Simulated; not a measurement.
`CC1C=C1` and `CC1(Cl)C=C1` differ in one atom or group.

PBE0-D4/def2-TZVP geometries, multiplicity 1.

| property | `CC1C=C1` |
| --- | --- |
| LUMO energy (B3LYP/def2-TZVPP) / eV | -0.15 |
| size of the dipole moment (B3LYP/def2-TZVPP) / D | 0.36 |
| HOMO–LUMO gap (ωB97M-V/def2-TZVPP) / eV | 11.70 |
| HOMO–LUMO gap (PBE0/def2-TZVPP) / eV | 7.32 |
| LUMO energy (PBE/def2-TZVPP) / eV | -0.97 |
| HOMO energy (PBE/def2-TZVPP) / eV | -6.08 |

Problem. What does the change do to each property? (Estimate.)

Solution. The program gave:
| property | `CC1(Cl)C=C1` | shift |
| --- | --- | --- |
| LUMO energy (B3LYP/def2-TZVPP) / eV | -0.70 | -0.55 |
| size of the dipole moment (B3LYP/def2-TZVPP) / D | 2.61 | 2.25 |
| HOMO–LUMO gap (ωB97M-V/def2-TZVPP) / eV | 11.69 | -0.01 |
| HOMO–LUMO gap (PBE0/def2-TZVPP) / eV | 7.28 | -0.04 |
| LUMO energy (PBE/def2-TZVPP) / eV | -1.52 | -0.55 |
| HOMO energy (PBE/def2-TZVPP) / eV | -6.41 | -0.33 |

Dipoles are sizes alone; their direction can turn.

B3LYP here is the variant with VWN-RPA as its local correlation; programs differ in this.

Positive LUMOs are unbound, so they and the gaps depend on the basis.

Wall-clock times of runs on species here (10 atoms): PBE0-D4/def2-TZVPP single point (2 runs), 2.6 to 3 s each; PBE0-D4/def2-TZVP vibrational analysis (2 runs), 1.7 to 2.4 min each. They ran on 2 to 4 threads of Arm Neoverse V2 or virtual AMD Turin. The hosts were shared with other jobs. The program was a development build.
